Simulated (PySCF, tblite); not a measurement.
# C5H5N: protonation, part 4 of 4

tblite 0.8.0 and PySCF 2.14.0. Atoms count from 0. The steps go on from the part before.

## (37) Protonation: CAM-B3LYP-D3(BJ)/def2-TZVP

This step combines the energies above: geometries from PBE0-D3(BJ)/def2-SVP, zero-point and thermal terms from GFN2-xTB.

The job: settings as JSON, then the geometry in Å.

```
{"job": {"kind": "pa", "geom": {"xc": "PBE0", "basis": "def2-SVP", "d3": "d3bj", "grid": 1}, "level": {"xc": "CAM-B3LYP", "basis": "def2-TZVP", "d3": "d3bj"}}, "charge": 0, "multiplicity": 1}
C     -0.393772     1.126094     0.013397
C     -1.276421     0.065066    -0.173029
C     -0.760850    -1.231395    -0.185731
N      0.530741    -1.510024    -0.029030
C      1.367000    -0.490473     0.148674
C      0.959952     0.843837     0.178316
H     -0.755395     2.157389     0.030086
H     -2.346994     0.234786    -0.306862
H     -1.430554    -2.087438    -0.330563
H      2.425966    -0.744870     0.275708
H      1.691521     1.640866     0.327897
```

Output (the driver's rows laid out field by field):

```text
protonation site by site, CAM-B3LYP-D3(BJ)/def2-TZVP // PBE0-D3(BJ)/def2-SVP

row 1
  formula                 C5H6N
  charge                  1
  multiplicity            1
  smiles                  c1cc[nH+]cc1
  kept                    yes
  pieces                  1
  point_group             C2v
  atom                    3
  element                 N
  electronic              964.51
  enthalpy                937.84
  free_energy             905.91
  share_gas               1.0
```

It took 23 s on 1 thread of Arm Neoverse V1, shared host; peak memory 0.77 GiB.

Energy given off on adding a proton (kJ/mol, gas phase, 298 K for the thermal columns):

| site | product | electronic | enthalpy | free energy |
| --- | --- | --- | --- | --- |
| N3 | c1cc[nH+]cc1 | 964.5 | 937.8 | 905.9 |

## (38) Single point (C5H5N): PBE0-D3(BJ)/6-31G*

Geometry: PBE0-D3(BJ)/def2-SVP.

Settings changed since step 37:

```diff
@@ -1,2 +1,2 @@
-{"job": {"kind": "pa", "geom": {"xc": "PBE0", "basis": "def2-SVP", "d3": "d3bj", "grid": 1}, "level": {"xc": "CAM-B3LYP", "basis": "def2-TZVP", "d3": "d3bj"}}, "charge": 0, "multiplicity": 1}
+{"job": {"kind": "sp", "xc": "PBE0", "basis": "6-31G*", "d3": "d3bj", "grid": 2}, "charge": 0, "multiplicity": 1}
 C     -0.393772     1.126094     0.013397
```

Output:

```text
coarse grid: 9592 points
cycle   1  E = -248.0204111414  dE =  9.794e-01  |g| = 3.047e-01  |ddm| = 3.420e+00
cycle   2  E = -248.0200754349  dE =  3.357e-04  |g| = 3.329e-01  |ddm| = 7.805e-01
cycle   3  E = -248.0460848130  dE = -2.601e-02  |g| = 6.810e-02  |ddm| = 3.932e-01
cycle   4  E = -248.0468775312  dE = -7.927e-04  |g| = 3.114e-02  |ddm| = 7.457e-02
cycle   5  E = -248.0471003542  dE = -2.228e-04  |g| = 8.884e-03  |ddm| = 3.854e-02
cycle   6  E = -248.0471213277  dE = -2.097e-05  |g| = 2.919e-03  |ddm| = 1.193e-02
cycle   7  E = -248.0471235486  dE = -2.221e-06  |g| = 2.985e-04  |ddm| = 2.777e-03
final grid: 93896 points
cycle   8  E = -247.9935173564  dE = -2.326e-05  |g| = 5.976e-03  |ddm| = 1.942e-02
cycle   9  E = -247.9935178651  dE = -5.086e-07  |g| = 6.067e-03  |ddm| = 1.436e-02
cycle  10  E = -247.9935272674  dE = -9.402e-06  |g| = 9.971e-04  |ddm| = 7.221e-03
cycle  11  E = -247.9935274937  dE = -2.263e-07  |g| = 2.910e-04  |ddm| = 1.154e-03
cycle  12  E = -247.9935275139  dE = -2.020e-08  |g| = 5.750e-05  |ddm| = 2.983e-04
cycle  13  E = -247.9935275145  dE = -5.811e-10  |g| = 2.816e-05  |ddm| = 7.110e-05
converged SCF energy = -247.9935275145
```

Run time: 2.5 s. Hardware: 1 thread of Arm Neoverse V1, shared host; peak memory 0.52 GiB.

## (39) Single point (C5H6N+): PBE0-D3(BJ)/6-31G*

Geometry: PBE0-D3(BJ)/def2-SVP.

The job: settings as JSON, then the geometry in Å.

```
{"job": {"kind": "sp", "xc": "PBE0", "basis": "6-31G*", "d3": "d3bj", "grid": 2}, "charge": 1, "multiplicity": 1}
C     -0.384428     1.105021     0.008382
C     -1.280718     0.051351    -0.184110
C     -0.795960    -1.243399    -0.209808
N      0.522301    -1.456687    -0.049394
C      1.415352    -0.468421     0.137984
C      0.977637     0.842848     0.171043
H     -0.749058     2.135094     0.032011
H     -2.349608     0.228385    -0.313866
H     -1.426292    -2.122725    -0.355080
H      2.460452    -0.760634     0.256413
H      1.699131     1.647237     0.323136
H      0.862705    -2.418298    -0.071228
```

Output:

```text
coarse grid: 10216 points
cycle   1  E = -248.3899171542  dE =  1.306e+00  |g| = 3.089e-01  |ddm| = 3.430e+00
cycle   2  E = -248.3404668257  dE =  4.945e-02  |g| = 5.380e-01  |ddm| = 8.794e-01
cycle   3  E = -248.4195544616  dE = -7.909e-02  |g| = 4.224e-02  |ddm| = 5.093e-01
cycle   4  E = -248.4197767610  dE = -2.223e-04  |g| = 3.014e-02  |ddm| = 6.045e-02
cycle   5  E = -248.4199987189  dE = -2.220e-04  |g| = 4.205e-03  |ddm| = 2.642e-02
cycle   6  E = -248.4200035025  dE = -4.784e-06  |g| = 1.188e-03  |ddm| = 5.458e-03
final grid: 99264 points
cycle   7  E = -248.3650017355  dE = -2.581e-05  |g| = 5.459e-03  |ddm| = 1.939e-02
cycle   8  E = -248.3650018446  dE = -1.091e-07  |g| = 5.728e-03  |ddm| = 1.016e-02
cycle   9  E = -248.3650096422  dE = -7.798e-06  |g| = 1.154e-03  |ddm| = 5.210e-03
cycle  10  E = -248.3650099634  dE = -3.212e-07  |g| = 3.031e-04  |ddm| = 1.218e-03
cycle  11  E = -248.3650099864  dE = -2.294e-08  |g| = 6.307e-05  |ddm| = 2.983e-04
cycle  12  E = -248.3650099870  dE = -6.866e-10  |g| = 2.773e-05  |ddm| = 6.514e-05
converged SCF energy = -248.3650099870
```

Run time: 2.7 s. Hardware: 1 thread of Arm Neoverse V1, shared host; peak memory 0.52 GiB.

## (40) Protonation: PBE0-D3(BJ)/6-31G*

This step combines the energies above: geometries from PBE0-D3(BJ)/def2-SVP, zero-point and thermal terms from GFN2-xTB.

The job: settings as JSON, then the geometry in Å.

```
{"job": {"kind": "pa", "geom": {"xc": "PBE0", "basis": "def2-SVP", "d3": "d3bj", "grid": 1}, "level": {"xc": "PBE0", "basis": "6-31G*", "d3": "d3bj"}}, "charge": 0, "multiplicity": 1}
C     -0.393772     1.126094     0.013397
C     -1.276421     0.065066    -0.173029
C     -0.760850    -1.231395    -0.185731
N      0.530741    -1.510024    -0.029030
C      1.367000    -0.490473     0.148674
C      0.959952     0.843837     0.178316
H     -0.755395     2.157389     0.030086
H     -2.346994     0.234786    -0.306862
H     -1.430554    -2.087438    -0.330563
H      2.425966    -0.744870     0.275708
H      1.691521     1.640866     0.327897
```

Output (the driver's rows laid out field by field):

```text
protonation site by site, PBE0-D3(BJ)/6-31G* // PBE0-D3(BJ)/def2-SVP

row 1
  formula                 C5H6N
  charge                  1
  multiplicity            1
  smiles                  c1cc[nH+]cc1
  kept                    yes
  pieces                  1
  point_group             C2v
  atom                    3
  element                 N
  electronic              975.33
  enthalpy                948.66
  free_energy             916.73
  share_gas               1.0
```

Run time: 5.3 s. Hardware: 1 thread of Arm Neoverse V1, shared host; peak memory 0.52 GiB.

Energy given off on adding a proton (kJ/mol, gas phase, 298 K for the thermal columns):

| site | product | electronic | enthalpy | free energy |
| --- | --- | --- | --- | --- |
| N3 | c1cc[nH+]cc1 | 975.3 | 948.7 | 916.7 |

## (41) Single point (C5H5N): PBE0-D3(BJ)/6-31G

Geometry: PBE0-D3(BJ)/def2-SVP.

Settings changed since step 40:

```diff
@@ -1,2 +1,2 @@
-{"job": {"kind": "pa", "geom": {"xc": "PBE0", "basis": "def2-SVP", "d3": "d3bj", "grid": 1}, "level": {"xc": "PBE0", "basis": "6-31G*", "d3": "d3bj"}}, "charge": 0, "multiplicity": 1}
+{"job": {"kind": "sp", "xc": "PBE0", "basis": "6-31G", "d3": "d3bj", "grid": 2}, "charge": 0, "multiplicity": 1}
 C     -0.393772     1.126094     0.013397
```

Output:

```text
coarse grid: 9592 points
cycle   1  E = -247.9577811758  dE =  1.047e+00  |g| = 2.690e-01  |ddm| = 3.431e+00
cycle   2  E = -247.9562365229  dE =  1.545e-03  |g| = 3.128e-01  |ddm| = 8.009e-01
cycle   3  E = -247.9791070848  dE = -2.287e-02  |g| = 6.228e-02  |ddm| = 3.763e-01
cycle   4  E = -247.9798234369  dE = -7.164e-04  |g| = 2.747e-02  |ddm| = 8.043e-02
cycle   5  E = -247.9799991928  dE = -1.758e-04  |g| = 9.842e-03  |ddm| = 4.487e-02
cycle   6  E = -247.9800283936  dE = -2.920e-05  |g| = 6.605e-04  |ddm| = 1.200e-02
cycle   7  E = -247.9800285079  dE = -1.143e-07  |g| = 3.453e-04  |ddm| = 1.540e-03
final grid: 93896 points
cycle   8  E = -247.9268629039  dE = -1.766e-05  |g| = 5.441e-03  |ddm| = 1.916e-02
cycle   9  E = -247.9268643032  dE = -1.399e-06  |g| = 5.154e-03  |ddm| = 1.386e-02
cycle  10  E = -247.9268713654  dE = -7.062e-06  |g| = 1.044e-03  |ddm| = 6.919e-03
cycle  11  E = -247.9268716291  dE = -2.636e-07  |g| = 1.326e-04  |ddm| = 1.218e-03
cycle  12  E = -247.9268716321  dE = -3.003e-09  |g| = 8.010e-05  |ddm| = 2.125e-04
converged SCF energy = -247.9268716321
```

Wall time 1.6 s (1 thread of Arm Neoverse V1, shared host); peak memory 0.52 GiB.

## (42) Single point (C5H6N+): PBE0-D3(BJ)/6-31G

Geometry: PBE0-D3(BJ)/def2-SVP.

The job: settings as JSON, then the geometry in Å.

```
{"job": {"kind": "sp", "xc": "PBE0", "basis": "6-31G", "d3": "d3bj", "grid": 2}, "charge": 1, "multiplicity": 1}
C     -0.384428     1.105021     0.008382
C     -1.280718     0.051351    -0.184110
C     -0.795960    -1.243399    -0.209808
N      0.522301    -1.456687    -0.049394
C      1.415352    -0.468421     0.137984
C      0.977637     0.842848     0.171043
H     -0.749058     2.135094     0.032011
H     -2.349608     0.228385    -0.313866
H     -1.426292    -2.122725    -0.355080
H      2.460452    -0.760634     0.256413
H      1.699131     1.647237     0.323136
H      0.862705    -2.418298    -0.071228
```

Output:

```text
coarse grid: 10216 points
cycle   1  E = -248.3324422926  dE =  1.368e+00  |g| = 3.025e-01  |ddm| = 3.410e+00
cycle   2  E = -248.2846837704  dE =  4.776e-02  |g| = 5.302e-01  |ddm| = 1.008e+00
cycle   3  E = -248.3624089280  dE = -7.773e-02  |g| = 3.354e-02  |ddm| = 5.551e-01
cycle   4  E = -248.3625035353  dE = -9.461e-05  |g| = 2.829e-02  |ddm| = 6.212e-02
cycle   5  E = -248.3627094695  dE = -2.059e-04  |g| = 2.943e-03  |ddm| = 2.588e-02
cycle   6  E = -248.3627125356  dE = -3.066e-06  |g| = 4.381e-04  |ddm| = 5.739e-03
final grid: 99264 points
cycle   7  E = -248.3082611621  dE = -1.835e-05  |g| = 5.778e-03  |ddm| = 1.917e-02
cycle   8  E = -248.3082613866  dE = -2.245e-07  |g| = 5.993e-03  |ddm| = 1.130e-02
cycle   9  E = -248.3082699221  dE = -8.535e-06  |g| = 1.382e-03  |ddm| = 6.001e-03
cycle  10  E = -248.3082704110  dE = -4.889e-07  |g| = 1.408e-04  |ddm| = 1.410e-03
cycle  11  E = -248.3082704151  dE = -4.057e-09  |g| = 8.646e-05  |ddm| = 2.267e-04
converged SCF energy = -248.3082704151
```

Run time: 1.6 s. Hardware: 1 thread of Arm Neoverse V1, shared host; peak memory 0.52 GiB.

## (43) Protonation: PBE0-D3(BJ)/6-31G

This step combines the energies above: geometries from PBE0-D3(BJ)/def2-SVP, zero-point and thermal terms from GFN2-xTB.

The job: settings as JSON, then the geometry in Å.

```
{"job": {"kind": "pa", "geom": {"xc": "PBE0", "basis": "def2-SVP", "d3": "d3bj", "grid": 1}, "level": {"xc": "PBE0", "basis": "6-31G", "d3": "d3bj"}}, "charge": 0, "multiplicity": 1}
C     -0.393772     1.126094     0.013397
C     -1.276421     0.065066    -0.173029
C     -0.760850    -1.231395    -0.185731
N      0.530741    -1.510024    -0.029030
C      1.367000    -0.490473     0.148674
C      0.959952     0.843837     0.178316
H     -0.755395     2.157389     0.030086
H     -2.346994     0.234786    -0.306862
H     -1.430554    -2.087438    -0.330563
H      2.425966    -0.744870     0.275708
H      1.691521     1.640866     0.327897
```

Output (the driver's rows laid out field by field):

```text
protonation site by site, PBE0-D3(BJ)/6-31G // PBE0-D3(BJ)/def2-SVP

row 1
  formula                 C5H6N
  charge                  1
  multiplicity            1
  smiles                  c1cc[nH+]cc1
  kept                    yes
  pieces                  1
  point_group             C2v
  atom                    3
  element                 N
  electronic              1001.36
  enthalpy                974.7
  free_energy             942.76
  share_gas               1.0
```

Run time: 3.3 s. Hardware: 1 thread of Arm Neoverse V1, shared host; peak memory 0.52 GiB.

Energy given off on adding a proton (kJ/mol, gas phase, 298 K for the thermal columns):

| site | product | electronic | enthalpy | free energy |
| --- | --- | --- | --- | --- |
| N3 | c1cc[nH+]cc1 | 1001.4 | 974.7 | 942.8 |

## (44) Single point (C5H5N): PBE0-D3(BJ)/cc-pVDZ

Geometry: PBE0-D3(BJ)/def2-SVP.

Settings changed since step 43:

```diff
@@ -1,2 +1,2 @@
-{"job": {"kind": "pa", "geom": {"xc": "PBE0", "basis": "def2-SVP", "d3": "d3bj", "grid": 1}, "level": {"xc": "PBE0", "basis": "6-31G", "d3": "d3bj"}}, "charge": 0, "multiplicity": 1}
+{"job": {"kind": "sp", "xc": "PBE0", "basis": "cc-pVDZ", "d3": "d3bj", "grid": 2}, "charge": 0, "multiplicity": 1}
 C     -0.393772     1.126094     0.013397
```

Output:

```text
coarse grid: 9592 points
cycle   1  E = -247.9823348463  dE =  1.004e+00  |g| = 2.880e-01  |ddm| = 6.566e+00
cycle   2  E = -247.9798908106  dE =  2.444e-03  |g| = 3.308e-01  |ddm| = 1.202e+00
cycle   3  E = -248.0053835575  dE = -2.549e-02  |g| = 6.472e-02  |ddm| = 5.639e-01
cycle   4  E = -248.0060621320  dE = -6.786e-04  |g| = 3.241e-02  |ddm| = 1.216e-01
cycle   5  E = -248.0063120021  dE = -2.499e-04  |g| = 8.549e-03  |ddm| = 5.484e-02
cycle   6  E = -248.0063312641  dE = -1.926e-05  |g| = 2.998e-03  |ddm| = 1.757e-02
cycle   7  E = -248.0063336164  dE = -2.352e-06  |g| = 2.825e-04  |ddm| = 4.440e-03
final grid: 93896 points
cycle   8  E = -248.0155535440  dE = -2.291e-05  |g| = 6.178e-03  |ddm| = 5.539e-02
cycle   9  E = -248.0155533596  dE =  1.845e-07  |g| = 6.448e-03  |ddm| = 2.413e-02
cycle  10  E = -248.0155642309  dE = -1.087e-05  |g| = 8.564e-04  |ddm| = 1.176e-02
cycle  11  E = -248.0155643883  dE = -1.574e-07  |g| = 3.292e-04  |ddm| = 1.545e-03
cycle  12  E = -248.0155644144  dE = -2.614e-08  |g| = 4.952e-05  |ddm| = 4.590e-04
cycle  13  E = -248.0155644147  dE = -3.140e-10  |g| = 3.155e-05  |ddm| = 1.157e-04
converged SCF energy = -248.0155644147
```

It took 3.3 s on 1 thread of Arm Neoverse V1, shared host; peak memory 0.54 GiB.

## (45) Single point (C₅H₆N+): PBE0-D3(BJ)/cc-pVDZ

Geometry: PBE0-D3(BJ)/def2-SVP.

The job: settings as JSON, then the geometry in Å.

```
{"job": {"kind": "sp", "xc": "PBE0", "basis": "cc-pVDZ", "d3": "d3bj", "grid": 2}, "charge": 1, "multiplicity": 1}
C     -0.384428     1.105021     0.008382
C     -1.280718     0.051351    -0.184110
C     -0.795960    -1.243399    -0.209808
N      0.522301    -1.456687    -0.049394
C      1.415352    -0.468421     0.137984
C      0.977637     0.842848     0.171043
H     -0.749058     2.135094     0.032011
H     -2.349608     0.228385    -0.313866
H     -1.426292    -2.122725    -0.355080
H      2.460452    -0.760634     0.256413
H      1.699131     1.647237     0.323136
H      0.862705    -2.418298    -0.071228
```

Output:

```text
coarse grid: 10216 points
cycle   1  E = -248.3494765835  dE =  1.336e+00  |g| = 3.005e-01  |ddm| = 6.780e+00
cycle   2  E = -248.3007254587  dE =  4.875e-02  |g| = 5.329e-01  |ddm| = 1.263e+00
cycle   3  E = -248.3782726630  dE = -7.755e-02  |g| = 3.819e-02  |ddm| = 7.490e-01
cycle   4  E = -248.3784154636  dE = -1.428e-04  |g| = 2.997e-02  |ddm| = 1.022e-01
cycle   5  E = -248.3786350652  dE = -2.196e-04  |g| = 3.893e-03  |ddm| = 4.850e-02
cycle   6  E = -248.3786394965  dE = -4.431e-06  |g| = 8.709e-04  |ddm| = 8.184e-03
final grid: 99264 points
cycle   7  E = -248.3865215535  dE = -2.585e-05  |g| = 6.114e-03  |ddm| = 5.770e-02
cycle   8  E = -248.3865210119  dE =  5.417e-07  |g| = 6.557e-03  |ddm| = 2.257e-02
cycle   9  E = -248.3865314919  dE = -1.048e-05  |g| = 1.213e-03  |ddm| = 1.093e-02
cycle  10  E = -248.3865318500  dE = -3.581e-07  |g| = 3.257e-04  |ddm| = 2.076e-03
cycle  11  E = -248.3865318768  dE = -2.686e-08  |g| = 5.426e-05  |ddm| = 4.636e-04
cycle  12  E = -248.3865318772  dE = -3.740e-10  |g| = 3.245e-05  |ddm| = 1.143e-04
converged SCF energy = -248.3865318772
```

Run time: 3.7 s. Hardware: 1 thread of Arm Neoverse V1, shared host; peak memory 0.56 GiB.

## (46) Protonation: PBE0-D3(BJ)/cc-pVDZ

This step combines the energies above: geometries from PBE0-D3(BJ)/def2-SVP, zero-point and thermal terms from GFN2-xTB.

The job: settings as JSON, then the geometry in Å.

```
{"job": {"kind": "pa", "geom": {"xc": "PBE0", "basis": "def2-SVP", "d3": "d3bj", "grid": 1}, "level": {"xc": "PBE0", "basis": "cc-pVDZ", "d3": "d3bj"}}, "charge": 0, "multiplicity": 1}
C     -0.393772     1.126094     0.013397
C     -1.276421     0.065066    -0.173029
C     -0.760850    -1.231395    -0.185731
N      0.530741    -1.510024    -0.029030
C      1.367000    -0.490473     0.148674
C      0.959952     0.843837     0.178316
H     -0.755395     2.157389     0.030086
H     -2.346994     0.234786    -0.306862
H     -1.430554    -2.087438    -0.330563
H      2.425966    -0.744870     0.275708
H      1.691521     1.640866     0.327897
```

Output (the driver's rows laid out field by field):

```text
protonation site by site, PBE0-D3(BJ)/cc-pVDZ // PBE0-D3(BJ)/def2-SVP

row 1
  formula                 C5H6N
  charge                  1
  multiplicity            1
  smiles                  c1cc[nH+]cc1
  kept                    yes
  pieces                  1
  point_group             C2v
  atom                    3
  element                 N
  electronic              973.97
  enthalpy                947.31
  free_energy             915.38
  share_gas               1.0
```

It took 7.1 s on 1 thread of Arm Neoverse V1, shared host; peak memory 0.56 GiB.

Energy given off on adding a proton (kJ/mol, gas phase, 298 K for the thermal columns):

| site | product | electronic | enthalpy | free energy |
| --- | --- | --- | --- | --- |
| N3 | c1cc[nH+]cc1 | 974.0 | 947.3 | 915.4 |

## (47) Results

This closing draws on all 4 parts.

| quantity | value |
| --- | --- |
| strongest single infrared mode (GFN2-xTB) | 3090 cm⁻¹, 65 km/mol |
| zero-point energy (GFN2-xTB) | 53.7 kcal/mol |
| point group | C2v |
| rotational constants (main isotopes) | 6.05, 5.84, 2.97 GHz |
| surface potential, least and greatest | -1.71 V and 1.15 V |
| proton affinity (−ΔH), N3 (PBE0-D3(BJ)/def2-TZVP) | 944.5 kJ/mol |
| proton affinity (−ΔH), N3 (TPSSh-D3(BJ)/def2-TZVP) | 950.9 kJ/mol |
| proton affinity (−ΔH), N3 (wB97M-D3(BJ)/def2-TZVP) | 933.5 kJ/mol |
| proton affinity (−ΔH), N3 (BHandHLYP/def2-TZVP) | 947.1 kJ/mol |
| proton affinity (−ΔH), N3 (HF/def2-TZVP) | 957.0 kJ/mol |
| proton affinity (−ΔH), N3 (PBE0-D3(BJ)/def2-SVP) | 949.5 kJ/mol |
| proton affinity (−ΔH), N3 (BP86-D3(BJ)/def2-TZVP) | 940.3 kJ/mol |
| proton affinity (−ΔH), N3 (M06/def2-TZVP) | 934.4 kJ/mol |
| proton affinity (−ΔH), N3 (PBE0-D3(BJ)/6-31+G*) | 934.0 kJ/mol |
| proton affinity (−ΔH), N3 (CAM-B3LYP-D3(BJ)/def2-TZVP) | 937.8 kJ/mol |
| proton affinity (−ΔH), N3 (PBE0-D3(BJ)/6-31G*) | 948.7 kJ/mol |
| proton affinity (−ΔH), N3 (PBE0-D3(BJ)/6-31G) | 974.7 kJ/mol |
| proton affinity (−ΔH), N3 (PBE0-D3(BJ)/cc-pVDZ) | 947.3 kJ/mol |

**Reading.** All 27 modes are real, so the xTB geometry is a minimum. Unscaled tight-binding wavenumbers are off by several per cent, some by more. Its intensities can rank the bands wrongly. Over 2 steps the energy fell by 0.030 eV; of the close pairs, C4–H9 changed most, 1.082 to 1.096 Å (PBE0/def2-SVP). At PBE0/def2-TZVP, counted by nearest atom on the grid, the HOMO lies on N3 64 %; 4 C atoms about 6 % each, the LUMO on C0 25 %; N3 24 %. The proton affinity (−ΔH) at N3 is 944.5 kJ/mol at PBE0-D3(BJ)/def2-TZVP; zero-point and thermal terms move it by -26.6 kJ/mol from the electronic value.
